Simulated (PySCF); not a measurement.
Gas-phase reaction: 3 CO₂ + 4 C₃H₆ (cyclic) = 3 C₃H₄ (propyne) + 3 CH₃COOH

Computed with PySCF and rigid-rotor harmonic-oscillator thermochemistry at 1 bar. The comparison is the NASA 1993 polynomial table, which mixes measured and estimated data. † marks an energy on the PBE0/def2-TZVP geometry and frequencies. MP2 freezes the core. All species are closed-shell singlets. For this reaction the table lies outside the span of B3LYP, CCSD(T), M06-2X, MP2, PBE0, r2SCAN, ωB97M-V, ωB97X-V in their largest bases here; which side is off was not settled. MP2 isn't extrapolated to the basis-set limit.

Levels: a) ωB97X-V/def2-TZVP†; b) ωB97M-V/def2-TZVP†; c) MP2/def2-SVP†.

Order the levels by the distance of their ΔH°(298 K) from the table for this reaction, closest first.

b (+37 kJ), a (+81 kJ), c (+130 kJ)

The table gives 224 kJ. The order holds for this reaction alone, and for the 1993 entries, some of which have been revised since.
